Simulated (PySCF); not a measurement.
The PySCF input, for the NO³⁺ ion as a closed-shell singlet at a fixed geometry (a triplet, which may lie lower, wasn't tried):
```python
from pyscf import gto, scf, dft

mol = gto.M(
    atom='''
N    -0.00000000   -0.00000000   -0.56105301
O     0.00000000    0.00000000    0.49092138
''',
    basis='def2-svp',
    charge=3,
    verbose=4,
)

mf = dft.RKS(mol)
mf.xc = 'tpss'
mf.kernel()
mf.analyze()
```

**Question.** Predict the HOMO-LUMO gap from TPSS/def2-SVP (PySCF).

**Answer.** 1.05 eV

**Question.** Predict the HOMO energy from TPSS/def2-SVP.

**Answer.** -52.37 eV
